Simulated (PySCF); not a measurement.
A GIAO shielding run with PySCF 2.14 (density fitting, non-relativistic, gas phase) on `InChI=1S/C5H9F/c1-5(2)3-4-6/h3-5H,1-2H3/b4-3+`:

```
{"job": {"kind": "nmr", "xc": "OPBE", "basis": "pcSseg-1", "pop": false}, "charge": 0, "multiplicity": 1}
C     -0.833089     1.503925    -1.176877
C     -0.436580     0.399620    -0.196940
C     -1.596753    -0.565897     0.045180
C      0.776620    -0.335946    -0.686557
C      1.936420    -0.379283    -0.040455
F      2.995290    -1.039464    -0.508714
H     -0.014035     2.224562    -1.318154
H     -1.081213     1.080627    -2.164090
H     -1.717826     2.052703    -0.817758
H     -0.180142     0.874278     0.767205
H     -1.328971    -1.333792     0.785966
H     -1.877064    -1.082739    -0.887358
H     -2.487297    -0.030189     0.409707
H      0.701008    -0.871186    -1.640567
H      2.135940     0.112702     0.917752
```

Hardware: 1 thread of an Arm Neoverse V1, shared host.

(1) How large is the calculation?

(2) How long does it take?

(3) And these other runs on the same molecule and hardware: GIAO shielding at BLYP/pcSseg-1; GIAO shielding at BP86/pcSseg-1; GIAO shielding at HF/pcSseg-1; GIAO shielding at LDA/pcSseg-1; GIAO shielding at PBE/pcSseg-1; GIAO shielding at B97-2/pcSseg-1?

Answers

(1) 48 electrons, 147 basis functions and 758 auxiliary functions.

(2) 21 s of wall time, with 15 SCF cycles. Times on a shared host scatter by some tens of per cent.

(3) BLYP/pcSseg-1: 147 functions, 20 s; BP86/pcSseg-1: 147 functions, 20 s; HF/pcSseg-1: 147 functions, 5.7 s; LDA/pcSseg-1: 147 functions, 16 s; PBE/pcSseg-1: 147 functions, 20 s; B97-2/pcSseg-1: 147 functions, 14 s.
